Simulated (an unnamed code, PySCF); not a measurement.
Species: BH, net charge 0, singlet state. 
Geometry from a B3LYP-D3(BJ)/def2-TZVP (unnamed code) optimisation:
```
B
H 1 1.2331
```
Charge 0, spin multiplicity 1.

Quantity: atomisation energy (electronic, to ground-state atoms), in kcal/mol. Cores are frozen in the correlated levels unless marked. Open shells are spin-unrestricted. No spin-orbit coupling. Non-relativistic. The coupled-cluster limit lacks core correlation, which all-electron functionals hold. Basis-set limits of correlation are two-point, X^-3; Hartree-Fock from the larger set (for Q and 5 zeta extrapolated as (X+1)exp(-9√X)).

The Hartree-Fock reference is unstable (checked in the largest basis), which strains HF and MP2. 

| level | program | atomisation energy (kcal/mol) |
|---|---|---|
| BP86/def2-TZVPD | PySCF | ___ |
| TPSS-D3(BJ)/def2-TZVPD | PySCF + dftd3 | 84.5 |
| r2SCANh-D4/def2-TZVPD | unnamed code + dftd4 | 79.1 |
| CAM-B3LYP-D3(BJ)/def2-TZVPD | unnamed code + dftd3 | ___ |
| CCSD(T)/CBS(cc-pVQZ,cc-pV5Z) | unnamed code | 84.7 |

### Question
Fill in the missing entries.

### Answer

- BP86/def2-TZVPD, atomisation energy (kcal/mol): 84.3
- CAM-B3LYP-D3(BJ)/def2-TZVPD, atomisation energy (kcal/mol): 83.2
